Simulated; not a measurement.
# BH7OSi: rigid scan of one bond length in Python

How does the energy of BH7OSi change as one bond is stretched? A script is to give a rigid scan of one bond length; the system is BH7OSi. SMILES: [BH3-][OH+][SiH3].

Program: the Python package of the program. Level of theory: r2SCAN/def2-SVP. These are calculated values, not measurements.

## Step 1: The structure

Bond lengths: B1–O2 1.425 Å, O2–Si3 1.710 Å, B1–H4 1.142 Å, B1–H5 1.247 Å, B1–H6 1.228 Å, O2–H7 0.994 Å, Si3–H8 1.426 Å, Si3–H9 1.514 Å, Si3–H10 1.509 Å. Angles (14 of 15 angles, heavy atoms first): B1–O2–Si3 105.9°, B1–O2–H7 106.9°, Si3–O2–H7 104.5°, O2–B1–H4 113.3°, O2–B1–H5 109.5°, O2–B1–H6 112.9°, O2–Si3–H8 111.9°, O2–Si3–H9 111.1°, O2–Si3–H10 109.1°, H4–B1–H5 105.6°, H4–B1–H6 111.9°, H5–B1–H6 102.7°, H8–Si3–H9 112.1°, H8–Si3–H10 106.9°.

The script holds or builds the structure itself.

## Step 2: The script

Contents of scan_bh7osi.py:

```python
"""Potential curve of BH7OSi along one bond."""

import dft as az
import matplotlib.pyplot as plt
import numpy as np

BASIS_SET = "def2-SVP"
FUNCTIONAL = "r2scan"

system = (
    az.Crystal.molecule()
    .atom("B", (-0.8789, 0.6542, -0.5785))
    .atom("O", (0.5328, 0.4959, -0.4664))
    .atom("Si", (0.7778, -0.6542, 0.7749))
    .atom("H", (-1.4192, -0.307, -0.8743))
    .atom("H", (-1.1349, 1.4751, -1.4822))
    .atom("H", (-1.3817, 1.1768, 0.4124))
    .atom("H", (0.8385, 0.0373, -1.2933))
    .atom("H", (0.191, -1.914, 0.4547))
    .atom("H", (0.2996, -0.1261, 2.1106))
    .atom("H", (2.2582, -0.8891, 0.9449))
)

symbols = [site.symbol for site in system.cartesian_sites]
start = np.array([site.position_ang for site in system.cartesian_sites])
axis = (start[4] - start[0]) / np.linalg.norm(start[4] - start[0])
moving = [4]
lengths, energies = [1.098, 1.148, 1.198, 1.247, 1.297, 1.347, 1.397, 1.472], []
for length in lengths:
    xyz = start.copy()
    xyz[moving] += (length - np.linalg.norm(start[4] - start[0])) * axis
    point = az.Crystal.molecule()
    for symbol, place in zip(symbols, xyz):
        point = point.atom(symbol, place.tolist())
    model = point.calculation()
    model = model.basis(gaussian=BASIS_SET)
    model = model.functional(FUNCTIONAL)
    rep = model.run(threads=1).report
    energies.append(rep["free_energy_ev"])
    print(f"r = {length:6.3f} A  E = {energies[-1]:.5f} eV  <S^2> = {abs(rep['mean_field']['state']['spin_squared']):.3f}")

# quartic fit about the minimum
fit = np.polynomial.Polynomial.fit(lengths, np.array(energies) - min(energies), 4).convert()
roots = [r.real for r in fit.deriv().roots() if abs(r.imag) < 1e-9 and fit.deriv(2)(r.real) > 0]
r_e = min(roots, key=lambda r: abs(r - lengths[int(np.argmin(energies))]))
print(f"minimum of the fit at {r_e:.4f} A, force constant {fit.deriv(2)(r_e):.2f} eV/A^2")
plt.figure(figsize=(4.5, 3))
plt.plot(lengths, np.array(energies) - min(energies), "o-")
plt.xlabel("bond length (A)")
plt.ylabel("E - E(min) (eV)")
plt.tight_layout()
plt.savefig("scan.png", dpi=100)
```

## Step 3: Launch

Command:

```
> python scan_bh7osi.py
```

The log of the run:

```text
r =  1.098 A  E = -10706.79305 eV  <S^2> = 0.000
r =  1.148 A  E = -10706.93461 eV  <S^2> = 0.000
r =  1.198 A  E = -10707.00097 eV  <S^2> = 0.000
r =  1.247 A  E = -10707.00885 eV  <S^2> = 0.000
r =  1.297 A  E = -10706.97150 eV  <S^2> = 0.000
r =  1.347 A  E = -10706.89873 eV  <S^2> = 0.000
r =  1.397 A  E = -10706.79898 eV  <S^2> = 0.000
r =  1.472 A  E = -10706.61305 eV  <S^2> = 0.000
minimum of the fit at 1.2298 A, force constant 20.10 eV/A^2
```

Wall time 23 s (1 thread of Arm Neoverse V2, shared host); peak memory 0.23 GiB.

## Step 4: The runs side by side

One row for each of the 8 runs:

```csv
run,distance (Å),energy from run 4 (eV),SCF cycles,CPU time (s)
1,1.10,0.2158,14,2.8
2,1.15,0.0742,14,2.8
3,1.20,0.0079,14,2.8
4,1.25,0.0000,14,2.8
5,1.30,0.0374,14,2.7
6,1.35,0.1101,14,2.7
7,1.40,0.2099,14,2.8
8,1.47,0.3958,14,2.8
```

## Step 5: What came out

| quantity | value |
| --- | --- |
| bond length at the fit's minimum | 1.2298 Å |
| runs compared | 8 |
| range of energy | 0.396 eV |
| lowest point, distance (Å) | 1.25 |

The curve has its lowest point inside the range, at 1.25. The ends stand 0.216 and 0.396 eV above it. The distance scanned is the script's pair 0, 4. Notes:
- The rest of the molecule is held rigid at a force-field or estimated start geometry, and the basis set is modest; single-reference methods fail as a bond breaks.
- The orbitals are restricted, so S² is zero by construction.
